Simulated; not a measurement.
Species: S$_{2}$, charge 0, triplet. S2 (SMILES S=S, triplet).
B3LYP-D3(BJ)/def2-TZVP minimum from the program:
```
S
S 1 1.9037
```
Charge 0, spin multiplicity 3.

Atomisation energy term by term, kcal/mol (programs: the program). Open shells are spin-unrestricted; no spin-orbit coupling. Correlated methods leave the cores frozen. Rows without X2C or -DK are non-relativistic. CBS(X,Y): correlation extrapolated as X^-3, Hartree-Fock from the larger set (Q,5: extrapolated as (X+1)exp(-9√X)). A bracket is a step between two methods taken in the basis named. '+ core + X2C': CCSD(T) terms for core correlation (cc-pwCVTZ, 1s frozen past Ne) and scalar relativity (cc-pVTZ-DK). The UHF reference of S2 (S=S, triplet) is spin-contaminated (<S^2> up to 0.06 over the pure value in the sets run).

| term | basis | kcal/mol |
|---|---|---|
| Hartree-Fock | CBS(cc-pV(Q+d)Z,cc-pV(5+d)Z) | 51.65 |
| CCSD correlation | CBS(cc-pV(Q+d)Z,cc-pV(5+d)Z) | 44.36 |
| (T) | CBS(cc-pV(Q+d)Z,cc-pV(5+d)Z) | 7.31 |
| CCSDT(Q) - CCSD(T) | cc-pV(Q+d)Z | 0.52 |
| CCSDTQ - CCSDT(Q) | cc-pV(D+d)Z | -0.05 |
| core correlation | cc-pwCVTZ | 0.62 |
| scalar relativity | X2C, cc-pVTZ-DK | -0.28 |
| minus zero-point energy | B3LYP-D3(BJ)/def2-TZVP, harmonic | -1.02 |
| sum: D0 |  | 103.1 |

The step beyond CCSD(T) by other levels: CCSDTQ in cc-pV(D+d)Z 0.61; CCSDT(Q) in cc-pV(D+d)Z 0.66; CCSDT(Q) in cc-pV(T+d)Z 0.51 kcal/mol.
